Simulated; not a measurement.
The input, for the program:

```yaml
crystal:
  periodic: [false, false, false]
  atoms:
    - {symbol: C, position_ang: [0.000000, 0.000000, 0.018200]}
    - {symbol: P, position_ang: [0.000000, 0.000000, -1.512400]}
    - {symbol: H, position_ang: [0.000000, 0.000000, 1.494200]}
basis:
  gaussian: {orbitals: cc-pVDZ}
correlation: {method: sc_nevpt2, electrons: all, active_space: {window: {electrons: 3, orbitals: 2}}}
scf: {lower_state_search: off}
```

```sh
$ dft run in.yaml --threads 1 --pin off --events-out ev --progress --plain --max-ram 2393MiB
```

Problem. One thing in this input was set wrong on purpose, beside settings that are merely unusual. What is the gravest fault, and what does the program do?

Solution. Impossible active window. How the run ends: stopped by an error.
```
these checks for a lower state are left out or cut short: stability, starts, cluster_reference, orbital_swaps, neighbouring_geometries, increment
369 factors; integrals over basis functions are off by at most 1.3e-3 eV
mean field evaluation 1: about -10314.1620 eV, gradient 1.3e1 eV
mean field evaluation 2: about -10314.1678 eV, gradient 1.3e1 eV
mean field evaluation 4: about -10314.7638 eV, gradient 3.1e0 eV
mean field evaluation 8: about -10314.7988 eV, gradient 1.2e-4 eV
mean field -10314.79881783 eV, -379.0618649333 hartree, gradient 2.4e-6 eV, S^2 0.000000; 0 other end points of the search recorded, 0 dependent functions left out
reference -10314.79881783 eV, -379.0618649333 hartree; 11, 11 occupied and 26, 26 virtual orbitals, 369 factors
Error: 3 electrons in 2 orbitals form no window around the highest filled level of the reference
```

The run behind this (3 atoms in its input) lasted 0.18 s of wall time on one thread of Arm Neoverse V1. The host was shared with other jobs. The program was a development build.
